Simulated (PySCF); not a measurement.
# One shape, several levels: C3H4 (propyne)

Wanted: a comparison of 6 runs (B3LYP/def2-SVPD, BHLYP/def2-SVPD, CAM-B3LYP/def2-SVPD, M06-L/def2-SVPD, PBE0/def2-SVPD, SCS-MP2/def2-SVPD) of C3H4 (propyne). The job is set up through a Python script.

The calculation is run with PySCF 2.14.0.

1 further run of the same task is left out (set aside as unsound or not needed).

**1. Starting point**

C3H4: 7 atoms, total charge 0, spin state singlet. As SMILES, `C#CC`. Geometry: relaxed at PBE0-D4/def2-TZVP.

Bond lengths: C1–C2 1.200 Å, C2–C3 1.449 Å, C1–H4 1.064 Å, C3–H5 1.093 Å, C3–H6 1.093 Å, C3–H7 1.093 Å. Angles: C1–C2–C3 180.0°, C2–C1–H4 180.0°, C2–C3–H5 110.9°, C2–C3–H6 110.9°, C2–C3–H7 110.9°, H5–C3–H6 108.0°, H5–C3–H7 108.0°, H6–C3–H7 108.0°.

**2. The energy at B3LYP/def2-SVPD (run 1)**

job.py reads:

```python
# C#CC
from pyscf import gto, dft

mol = gto.M(
    atom='''
C     -2.545820    -1.265304    -1.496588
C     -0.748955    -0.372257    -0.440514
C      1.421320     0.706361     0.835599
H     -4.138992    -2.056910    -2.433438
H      2.383379     2.072803    -0.376717
H      0.849753     1.677737     2.565379
H      2.779352    -0.762429     1.346279
''',
    unit='bohr',
    max_memory=1860,
    basis='def2-svpd',
    verbose=4,
)

mf = dft.RKS(mol, xc='b3lyp')
mf.conv_tol = 1e-10
mf.grids.level = 5
mf.kernel()
if not mf.converged:
    mf = mf.newton().run(mf.mo_coeff, mf.mo_occ)

e_tot = mf.e_tot
print('E = %.10f Eh' % e_tot)
```

Started as:

```console
OMP_NUM_THREADS=1 python job.py
```

What it wrote:

```text
PySCF version 2.14.0

[... 73 lines left out ...]
converged SCF energy = -116.576443541855
E = -116.5764435419 Eh
```

Wall time 20 s (1 thread of Arm Neoverse N1, shared host); peak memory 0.45 GiB.

**3. A single-point energy at BHLYP/def2-SVPD (run 2)**

input.py reads:

```python
from pyscf import gto, dft

mol = gto.Mole()
mol.atom = '''
C     -1.347190    -0.669570    -0.791960
C     -0.396330    -0.196990    -0.233110
C      0.752130     0.373790     0.442180
H     -2.190260    -1.088470    -1.287720
H      1.261230     1.096880    -0.199350
H      0.449670     0.887820     1.357540
H      1.470770    -0.403460     0.712420
'''
mol.verbose = 3
mol.spin = 0
mol.basis = 'def2-svpd'
mol.max_memory = 1860
mol.build()

myscf = dft.RKS(mol, xc='bhandhlyp')
myscf.grids.level = 5
myscf.conv_tol = 1e-10
myscf.kernel()
if not myscf.converged:
    myscf = myscf.newton().run(myscf.mo_coeff, myscf.mo_occ)

energy = myscf.e_tot
print('E = %.10f Eh' % energy)
```

Started as:

```console
OMP_NUM_THREADS=1 python input.py
```

What it wrote:

```text
converged SCF energy = -116.495035867977
E = -116.4950358680 Eh
```

It took 19 s on 1 thread of Arm Neoverse N1, shared host; peak memory 0.44 GiB.

Runs 3 to 5 aren't shown in full; the table further down has their settings and results.

**4. The energy at SCS-MP2/def2-SVPD (run 6)**

job.py reads:

```python
from pyscf import gto, scf, mp

mol = gto.M(
    atom=[
    ('C', (-1.347190, -0.669570, -0.791960)),
    ('C', (-0.396330, -0.196990, -0.233110)),
    ('C', (0.752130, 0.373790, 0.442180)),
    ('H', (-2.190260, -1.088470, -1.287720)),
    ('H', (1.261230, 1.096880, -0.199350)),
    ('H', (0.449670, 0.887820, 1.357540)),
    ('H', (1.470770, -0.403460, 0.712420)),
],
    basis='def2-svpd',
    max_memory=1860,
    verbose=4,
)

calc0 = scf.RHF(mol)
calc0.conv_tol = 1e-10
calc0.kernel()
if not calc0.converged:
    calc0 = calc0.newton().run(calc0.mo_coeff, calc0.mo_occ)

pt = mp.MP2(calc0, frozen=3).run()
e_final = calc0.e_tot + 1.2 * pt.e_corr_os + pt.e_corr_ss / 3
print('E = %.10f Eh' % e_final)
```

Started as:

```console
OMP_NUM_THREADS=1 python job.py
```

What it wrote:

```text
PySCF version 2.14.0

[... 61 lines left out ...]
converged SCF energy = -115.783780271381
[... 1 line left out ...]
******** <class 'pyscf.mp.mp2.RMP2'> ********
nocc = 8, nmo = 89
frozen orbitals 3
E(RMP2) = -116.196485463726  E_corr = -0.412705192345137
E(SCS-RMP2) = -116.193915491923  E_corr = -0.410135220542163
E_corr(same-spin) = -0.0982050118523091
E_corr(oppo-spin) = -0.314500180492827
E = -116.1939154919 Eh
```

Run time: 2.5 s. Hardware: 1 thread of Arm Neoverse N1, shared host; peak memory 0.21 GiB.

**5. Overview of the runs**

```
run                level  integration grid  frozen core orbitals  energy (Eh)  dipole moment (D) of the reference  HOMO energy (eV)  LUMO energy (eV)  wall time
  1      B3LYP/def2-SVPD                 5                     –  -116.576444                                0.80             -7.51              0.49       20 s
  2      BHLYP/def2-SVPD                 5                     –  -116.495036                                0.77             -8.84              1.21       19 s
  3  CAM-B3LYP/def2-SVPD                 5                     –  -116.499645                                0.79             -9.13              1.38       26 s
  4      M06-L/def2-SVPD                 5                     –  -116.552954                                0.88             -6.71              0.63       43 s
  5       PBE0/def2-SVPD                 5                     –  -116.422875                                0.81             -7.75              0.82       19 s
  6    SCS-MP2/def2-SVPD                 –                     3  -116.193915                                0.74            -10.54              2.60      2.5 s
```

**6. Outcome**

| quantity | value |
| --- | --- |
| run 6: total energy | -116.19392 Eh |
| run 6: dipole moment (Hartree–Fock density) | 0.74 D |
| run 6: HOMO energy (Hartree–Fock orbitals) | -10.54 eV |
| run 6: LUMO energy (Hartree–Fock orbitals) | 2.60 eV |
| run 6: HOMO–LUMO gap (Hartree–Fock orbitals) | 13.14 eV |
| run 6: correlation energy (3 core orbitals frozen) | -410.1 mEh |

In words: Over runs 1, 2, 3, 4, 5 the dipole moment (its size) runs from 0.77 D (BHLYP/def2-SVPD) to 0.88 D (M06-L/def2-SVPD). Over runs 1, 2, 3, 4, 5 the HOMO–LUMO gap runs from 7.33 eV (M06-L/def2-SVPD) to 10.50 eV (CAM-B3LYP/def2-SVPD). Totals of different functionals can't be ranked against each other. All runs together took 2.1 min, the longest 43 s.
